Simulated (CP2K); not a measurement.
# BH2O (SMILES B[O]): PM6

Aim: the energy change on altering one bond length of BH2O at PM6, from 2 runs. 

The calculation is run with CP2K 2026.2.

3 further runs of the same task are left out: 1 that didn't finish, 2 set aside as unsound or not needed.

## 1. The structure to begin with

BH2O has 4 atoms, charge 0, and is taken as a doublet. As SMILES, `B[O]`. The coordinates come from a PBE0-D4/def2-TZVP relaxation.

Bond lengths: B1–O2 1.281 Å, B1–H3 1.211 Å, B1–H4 1.211 Å. Angles: O2–B1–H3 119.9°, O2–B1–H4 119.9°, H3–B1–H4 120.2°.

## 2. The energy at PM6

mol.inp reads:

```
&global
   project mol
   run_type ENERGY
   print_level MEDIUM
&end global

&force_eval
   method QS
   &dft
      charge 0
      multiplicity 2
      spin_polarized T
      &qs
         method PM6
         eps_default 1.0E-10
         &se
            &coulomb
               cutoff [angstrom] 50
               rc_range [angstrom] 0
            &end coulomb
            &exchange
               cutoff [angstrom] 50
               rc_range [angstrom] 0
            &end exchange
         &end se
      &end qs
      &poisson
         periodic NONE
         poisson_solver ANALYTIC
      &end poisson
      ! SCF settings
      &scf
         scf_guess ATOMIC
         eps_scf 1.0E-06
         max_scf 150
         added_mos 8
         &diagonalization
            algorithm STANDARD
         &end diagonalization
         &mixing
            method DIRECT_P_MIXING
            alpha 0.4
         &end mixing
      &end scf
      &print
         &moments
            periodic F
            reference COM
            max_moment 1
         &end moments
         &mo ON
            energies T
            occupation_numbers T
            ndigits 6
            &each
               qs_scf 0
            &end each
            add_last NUMERIC
         &end mo
         &hirshfeld OFF
         &end hirshfeld
      &end print
   &end dft
   ! structure
   &subsys
      &cell
         abc [angstrom] 10.1 9.5 9.5
         periodic NONE
      &end cell
      &coord
         B      5.062550     4.594300     4.813250
         O      6.088950     4.263800     5.505250
         H      4.011050     4.016900     4.979950
         H      5.147550     5.483100     3.994750
      &end coord
   &end subsys
&end force_eval
```

Command:

```
$ OMP_NUM_THREADS=1 cp2k.psmp -i mol.inp -o mol.out
```

The program printed:

```text
CP2K| version string:                                       CP2K version 2026.2
[...]
 GLOBAL| Method name                                                        CP2K
[...]
 GLOBAL| Run type                                                         ENERGY
[...]
 *** WARNING in qs_environment.F:2191 :: More ADDED_MOs requested for beta ***
 *** spin than available.                                                  ***
 *** WARNING in qs_environment.F:2210 :: More added MOs requested than     ***
 *** available. The full set of unoccupied MOs will be used. Use           ***
 *** 'ADDED_MOS -1' to always use all available MOs and to get rid of this ***
[...]
                             - Atoms:                                          4
[...]
                             - Spherical basis functions:                     10
[...]
 Number of electrons:                                                          6
[...]
     1 P_Mix/Diag. 0.40E+00    0.0     0.31329845       -11.3366223561 -1.13E+01
[...]
    20 DIIS/Diag.  0.22E-06    0.0     0.00000058       -13.7107036558 -9.62E-12
  *** SCF run converged in    20 steps ***
  Core-core repulsion energy [eV]:                            270.44082555864975
  Core Hamiltonian energy [eV]:                              -600.75971139513854
  Two-electron integral energy [eV]:                          -85.53666856790444
  Electronic energy [eV]:                                    -643.52804567909072
  Total energy [eV]:                                         -373.08722012044103
  Atomic reference energy [eV]:                               372.14376171896765
  Heat of formation [kcal/mol]:                               -21.75666931836036
[...]
 SE_DIPOLE| Moment [Debye]          1.39645801      -0.44986336       0.94169076
 SE_DIPOLE| Derivative [a.u.]       0.00000000       0.00000000       0.00000000
 ENERGY| Total FORCE_EVAL ( QS ) energy [hartree]            -13.710703655762424
[...]
```

It took 0.3 s on 1 thread of Arm Neoverse V1, shared host.

## 3. The distorted shape, same level

mol.inp reads:

```
&GLOBAL
   PROJECT_NAME mol
   RUN_TYPE ENERGY
   PRINT_LEVEL MEDIUM
&END GLOBAL

&FORCE_EVAL
   METHOD QUICKSTEP
   &DFT
      CHARGE 0
      MULTIPLICITY 2
      UNRESTRICTED_KOHN_SHAM T
      &QS
         METHOD PM6
         EPS_DEFAULT 1.0E-10
         &SE
            &COULOMB
               CUTOFF [angstrom] 50
               RC_RANGE [angstrom] 0
            &END COULOMB
            &EXCHANGE
               CUTOFF [angstrom] 50
               RC_RANGE [angstrom] 0
            &END EXCHANGE
         &END SE
      &END QS
      &POISSON
         PERIODIC NONE
         POISSON_SOLVER ANALYTIC
      &END POISSON
      ! SCF settings
      &SCF
         SCF_GUESS ATOMIC
         EPS_SCF 1.0E-06
         MAX_SCF 150
         ADDED_MOS 8
         &DIAGONALIZATION
            ALGORITHM STANDARD
         &END DIAGONALIZATION
         &MIXING
            METHOD DIRECT_P_MIXING
            ALPHA 0.4
         &END MIXING
      &END SCF
      ! extra output
      &PRINT
         &MOMENTS
            PERIODIC F
            REFERENCE COM
            MAX_MOMENT 1
         &END MOMENTS
         &MO ON
            ENERGIES T
            OCCUPATION_NUMBERS T
            NDIGITS 6
            &EACH
               QS_SCF 0
            &END EACH
            ADD_LAST NUMERIC
         &END MO
         &HIRSHFELD OFF
         &END HIRSHFELD
      &END PRINT
   &END DFT
   &SUBSYS
      &CELL
         ABC [angstrom] 10.6 9.8 9.5
         PERIODIC NONE
      &END CELL
      &COORD
         B      5.575428     4.888652     4.813250
         O      6.601828     4.558152     5.505250
         H      3.998172     4.022548     5.063301
         H      5.660428     5.777452     3.994750
      &END COORD
   &END SUBSYS
&END FORCE_EVAL
```

Command:

```
$ OMP_NUM_THREADS=1 cp2k.psmp -i mol.inp -o mol.out
```

The program printed:

```text
CP2K| version string:                                       CP2K version 2026.2
[...]
 GLOBAL| Method name                                                        CP2K
[...]
 GLOBAL| Run type                                                         ENERGY
[...]
 *** WARNING in qs_environment.F:2191 :: More ADDED_MOs requested for beta ***
 *** spin than available.                                                  ***
 *** WARNING in qs_environment.F:2210 :: More added MOs requested than     ***
 *** available. The full set of unoccupied MOs will be used. Use           ***
 *** 'ADDED_MOS -1' to always use all available MOs and to get rid of this ***
[...]
                             - Atoms:                                          4
[...]
                             - Spherical basis functions:                     10
[...]
 Number of electrons:                                                          6
[...]
     1 P_Mix/Diag. 0.40E+00    0.0     0.45142736       -11.4191781511 -1.14E+01
[...]
    23 DIIS/Diag.  0.42E-06    0.0     0.00000044       -13.6510495547 -1.32E-11
  *** SCF run converged in    23 steps ***
  Core-core repulsion energy [eV]:                            256.60766992107915
  Core Hamiltonian energy [eV]:                              -605.64758398563151
  Two-electron integral energy [eV]:                          -44.84807082881567
  Electronic energy [eV]:                                    -628.07161940003937
  Total energy [eV]:                                         -371.46394947896022
  Atomic reference energy [eV]:                               372.14376171896765
  Heat of formation [kcal/mol]:                                15.67684391947587
[...]
 SE_DIPOLE| Moment [Debye]          2.55027534      -0.52589895       1.43712291
 SE_DIPOLE| Derivative [a.u.]       0.00000000       0.00000000       0.00000000
 ENERGY| Total FORCE_EVAL ( QS ) energy [hartree]            -13.651049554742137
[...]
```

Wall time 0.3 s (1 thread of Arm Neoverse V1, shared host).

## 4. Results

Level: PM6.

| quantity | value |
| --- | --- |
| first shape: total energy | -13.71070 Eh |
| first shape: dipole moment | 1.74 D |
| first shape: HOMO energy (highest over α and β) | -11.32 eV |
| first shape: LUMO energy (lowest over α and β) | -1.90 eV |
| first shape: heat of formation | -21.8 kcal/mol |
| distorted shape: total energy | -13.65105 Eh |
| distorted shape: dipole moment | 2.97 D |
| distorted shape: HOMO energy (highest over α and β) | -11.01 eV |
| distorted shape: LUMO energy (lowest over α and β) | -1.32 eV |
| distorted shape: heat of formation | 15.7 kcal/mol |
| energy change with the B1–H3 bond stretched from 1.211 to 1.817 Å | 1.623 eV |

In words: With the B1–H3 bond stretched from 1.211 to 1.817 Å the energy rises by 1.62 eV (37 kcal/mol). The first shape isn't relaxed at this level, so the change isn't measured from a minimum.
